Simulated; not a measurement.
Two isomers of C3H4O2: A = `O=C1CCO1`, B = `C=CC(=O)O`.

Calculated with an electronic-structure code (gas phase, PBE0-D4/def2-TZVP geometries, no zero-point term in ΔE). CCSD(T)/CBS adds triple-zeta CCSD(T) − MP2 to the extrapolated MP2 energy (def2 sets, frozen cores). DFT in def2-TZVPP. B3LYP here is the variant with VWN-RPA as its local correlation; programs differ in this. Each species was taken in one conformer, which may not be the lowest.

A:

```xyz
9

O     1.670   -1.385   -0.888
C     0.751   -0.782   -0.451
C     0.463    0.612    0.076
C    -0.946    0.061    0.269
O    -0.525   -1.227   -0.259
H     1.017    0.866    0.979
H     0.583    1.399   -0.667
H    -1.288   -0.040    1.299
H    -1.725    0.496   -0.356
```

B:

```xyz
9

C     0.2970   -1.4167    0.1795
C    -0.4001   -0.4854   -0.4582
C    -0.2763    0.9600   -0.1992
O    -0.9126    1.8002   -0.7810
O     0.6203    1.2655    0.7557
H     0.1667   -2.4677   -0.0498
H     1.0154   -1.1541    0.9467
H    -1.1222   -0.7307   -1.2278
H     0.6118    2.2289    0.8341
```

Question: Which isomer does CCSD(T)/CBS put lower? Give the gap. (Estimate.)

Answer: The calculation gave: B, by 38.2 kJ/mol.

Question: Give E(B) − E(A) in kJ/mol with ωB97M-V, BLYP-D4, B3LYP, CCSD/def2-TZVPP, PBE0-D4, r2SCAN-D4, MP2/def2-TZVPP. (An estimate is asked.)

Answer: Computed: ωB97M-V -30.6, BLYP-D4 -45.6, B3LYP -42.6, CCSD/def2-TZVPP -34.9, PBE0-D4 -22.1, r2SCAN-D4 -31.0, MP2/def2-TZVPP -30.2. None reverses the order clearly.

Question: Does the order hold for the free energy at 298.15 K (harmonic terms from PBE0-D4)? (Estimate.)

Answer: The calculation gave: Yes: G(B) − G(A) = -44.3 kJ/mol, for one conformer each.

Largest T1 diagnostic: 0.015.

Leaving LDA and LC-ωPBE aside and taking each functional with its dispersion term where it has one, the values, not all of them listed here, spread over 25.4 kJ/mol, from BLYP-D4 to ωB97X-V. LDA lies +10.2 kJ/mol from PBE without D4. In def2-TZVPP, CCSD(T) changes the Hartree–Fock value by +16.0 kJ/mol (the triples alone add +0.5 kJ/mol) and MP2 changes it by +20.2 kJ/mol.

Wall times of runs on species here (9 atoms): BLYP-D4/def2-TZVPP single point (2 runs), 0.55 to 1.3 s each; PBE0-D4/def2-TZVPP single point (2 runs), 0.65 to 1.6 s each; wB97X-V/def2-TZVPP single point (2 runs), 1.6 to 4.6 s each; B97M-V/def2-TZVPP single point (2 runs), 1.6 to 5.5 s each; PBE0-D4/def2-TZVP relaxation (2 runs), 5.5 to 13 s each; PBE0-D4/def2-TZVP vibrational analysis (2 runs), 27 to 71 s each. They ran on 4 threads of AMD EPYC 9R45 or Arm Neoverse V1. The hosts were shared, so the times are rough. The program was a development build.
